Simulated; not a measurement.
The input, for the program:

```yaml
crystal:
  periodic: [false, false, false]
  atoms:
    - {symbol: P, position_ang: [0.000000, -0.083961, 0.000000]}
    - {symbol: H, position_ang: [0.000000, 1.290044, -2.489354]}
    - {symbol: H, position_ang: [0.000000, 1.290044, 2.489354]}
basis:
  gaussian: {orbitals: cc-pVDZ}
total_charge: 1
magnetization: {spin_polarized: false, initial_magnetization: 2}
correlation: {active_space: {window: {electrons: 6, orbitals: 5}, states: [{multiplicity: 3, weights: [1, 1, 1, 1]}]}}
output: {forces: true}
```

```sh
$ dft run in.yaml --threads 1 --pin off --events-out ev --progress --plain --max-ram 2393MiB
```

Problem. Roughly how long does this take on 1 thread of Arm Neoverse V1, shared host, and how much host memory?

Solution. 1.6 s wall and 0.14 GiB.

```
469 factors; integrals over basis functions are off by at most 1.3e-7 eV
mean field evaluation 1: about -9283.0433 eV, gradient 1.3e1 eV
mean field evaluation 2: about -9283.0434 eV, gradient 1.3e1 eV
mean field evaluation 4: about -9284.8447 eV, gradient 2.6e0 eV
mean field evaluation 8: about -9284.9631 eV, gradient 4.4e-1 eV
mean field evaluation 16: about -9284.9716 eV, gradient 2.3e-3 eV
mean field evaluation 32: about -9284.9710 eV, gradient 5.5e-2 eV
mean field evaluation 64: about -9286.2338 eV, gradient 2.6e0 eV
mean field evaluation 96: about -9286.3296 eV, gradient 3.8e-1 eV
mean field evaluation 128: about -9286.4330 eV, gradient 1.5e-1 eV
mean field evaluation 160: about -9286.4432 eV, gradient 2.6e-2 eV
mean field evaluation 192: about -9286.3197 eV, gradient 2.2e-6 eV
mean field evaluation 224: about -9284.9619 eV, gradient 4.4e-1 eV
mean field -9286.44369720 eV, -341.2705112945 hartree, gradient 9.1e-6 eV, S^2 2.000000; 22 other end points of the search recorded, 0 dependent functions left out
reference -9286.44369720 eV, -341.2705112945 hartree; 9, 7 occupied and 19, 21 virtual orbitals, 469 factors
state -9288.45389180 eV, -341.3443845833 hartree
state -9288.43967404 eV, -341.3438620905 hartree
state -9287.05779669 eV, -341.2930790346 hartree
state -9287.04397370 eV, -341.2925710491 hartree
the calculation of the forces begins
Total energy: -9287.74883406 eV, -341.3184741894 hartree
Atom 0 at     0.000000    -0.083961     0.000000 Å, force    -0.000000     0.192255    -0.000000 eV/Å
Atom 1 at     0.000000     1.290044    -2.489354 Å, force    -0.000000    -0.096127     0.113291 eV/Å
Atom 2 at     0.000000     1.290044     2.489354 Å, force     0.000000    -0.096127    -0.113291 eV/Å
Dipole moment:     0.000000    -0.029359    -0.000000 e Å
```

Natural occupations, averaged over the states: 1.9997 1.0835 1.0432 1.0296 0.8439.

The total printed last is the weighted mean of the 4 states, 0.705 eV above the lowest of them, and is no single state's energy.

Forces (eV/Å):
```
P    0.000  0.192  0.000
H    0.000 -0.096  0.113
H    0.000 -0.096 -0.113
```
